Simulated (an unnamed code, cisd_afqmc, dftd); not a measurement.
Reaction: NH2 (SMILES [NH2], doublet) → NH2- (SMILES [NH2-]) (an electron is taken up)
Each species at its own B3LYP-D3(BJ)/def2-TZVP minimum (unnamed code).

Quantity: adiabatic electron affinity (0 K, harmonic B3LYP-D3(BJ) zero-point energies), positive where energy is released, in eV. Open shells are spin-unrestricted; no spin-orbit coupling. Cores are frozen in correlated methods. Rows without X2C or -DK are non-relativistic. The Monte Carlo rows (phaseless AFQMC, CISD trial, step 0.005/hartree) carry one-sigma bars that omit the constraint's bias. Outlying blocks are dropped, and bars are widened where a walk drifts. Over all cases where full CI ran beside it in this data, AFQMC minus full CI had a median of +0.1 mEh and passed +0.4 mEh in a tenth of the cases. CBS(X,Y): correlation extrapolated as X^-3, Hartree-Fock from the larger set. A bracket is a step between two methods taken in the basis named. The functionals are non-relativistic, so their misses hold any scalar relativity. 'core' is core correlation in cc-pwCVTZ, 'X2C' scalar relativity in cc-pVTZ-DK, both at CCSD(T). def2-TZVPD holds few diffuse functions, which lowers the functionals' binding of the extra electron.

```
level                                                                                                                               program  adiabatic electron affinity (eV)  difference against the last row
----------------------------------------------------------------------------------------------------------------------  -------------------  --------------------------------  -------------------------------
r2SCAN-D4/def2-TZVPD                                                                                                        unnamed + dftd4                              0.37                            -0.40
CCSD/aug-cc-pVTZ                                                                                                                    unnamed                              0.52                            -0.25
CCSD(T)/aug-cc-pVQZ                                                                                                                 unnamed                              0.73                            -0.04
CCSD(T)/CBS(aug-cc-pVTZ,aug-cc-pVQZ) + core + X2C                                                                                   unnamed                              0.76                            -0.01
CCSDT(Q)/aug-cc-pVDZ                                                                                                                unnamed                              0.57                            -0.20
CCSDTQ/aug-cc-pVDZ                                                                                                                  unnamed                              0.57                            -0.20
AFQMC/CISD/aug-cc-pVDZ                                                                                                           cisd_afqmc                       0.57 ± 0.02                            -0.20
AFQMC/CISD/aug-cc-pVTZ                                                                                                           cisd_afqmc                       0.68 ± 0.02                            -0.09
CCSD(T)/CBS(aug-cc-pVTZ,aug-cc-pVQZ) + [AFQMC/CISD - CCSD(T)]/aug-cc-pVTZ + core + X2C                                 unnamed + cisd_afqmc                       0.76 ± 0.02                            -0.01
CCSD(T)/CBS(aug-cc-pVTZ,aug-cc-pVQZ) + [CCSDT(Q) - CCSD(T)]/aug-cc-pVTZ + [CCSDTQ - CCSDT(Q)]/aug-cc-pVDZ + core + X2C              unnamed                              0.77                             0.00
```
